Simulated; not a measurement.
The input, for the program:

```yaml
crystal:
  periodic: [false, false, false]
  atoms:
    - {symbol: O, position_ang: [-0.967173, -0.231644, 0.000000]}
    - {symbol: H, position_ang: [-1.216482, 0.694932, 0.000000]}
    - {symbol: H, position_ang: [0.086827, -0.231644, 0.000000]}
    - {symbol: Si, position_ang: [2.096827, -0.231644, 0.000000]}
basis:
  gaussian: {orbitals: 6-31G, fitting: {mean_field: def2-universal-jkfit}}
magnetization: {spin_polarized: false, initial_magnetization: 2}
correlation: {active_space: {window: {electrons: 4, orbitals: 4}, places: [1, 2]}}
accuracy: high
scf: {omitted_lower_state_checks: [cluster_reference]}
```

```sh
$ dft run in.yaml --threads 1 --pin off --events-out ev --progress --plain --max-ram 2393MiB
```

Task: One thing in this input was set wrong on purpose, beside settings that are merely unusual. What is the gravest fault, and what does the program do?

Result: Two definitions of the active space. How the run ends: refused.
```
Error: invalid value for `correlation.active_space`: name one of window, places and ras
```

The run behind this (4 atoms in its input) lasted 0.03 s of wall time on one thread of Arm Neoverse V1. The host was shared, so the time is rough. The program was a development build.
